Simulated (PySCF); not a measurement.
PySCF input:

```python
from pyscf import gto, scf, mp, cc as ccmod

mol = gto.M(
    atom='''
    C     0.00598162   -0.74638564   -0.79142779
    S    -0.00405660    0.00755066    0.86715118
    C     0.00148343    0.73249072   -0.80432606
    H    -0.90354333   -1.26373096   -1.06830194
    H     0.92121449   -1.25810671   -1.05981456
    H     0.91360094    1.24501043   -1.08164591
    H    -0.91115687    1.23938617   -1.09013329
    ''',
    basis='cc-pvdz',
    charge=0,
    spin=0,
    verbose=4,
)

mf = scf.RHF(mol)
mf.conv_tol = 1e-10
mf.max_cycle = 100
mf.kernel()
mp2 = mp.MP2(mf, frozen=7).run()
cc = ccmod.CCSD(mf, frozen=7)
cc.max_cycle = 100
cc.kernel()
et = cc.ccsd_t()
print(f'E(CCSD(T)) = {cc.e_tot + et:.9f}')
```

Q: What final total energy does it print?

A: -476.03274 Eh (CCSD(T)/cc-pVDZ).
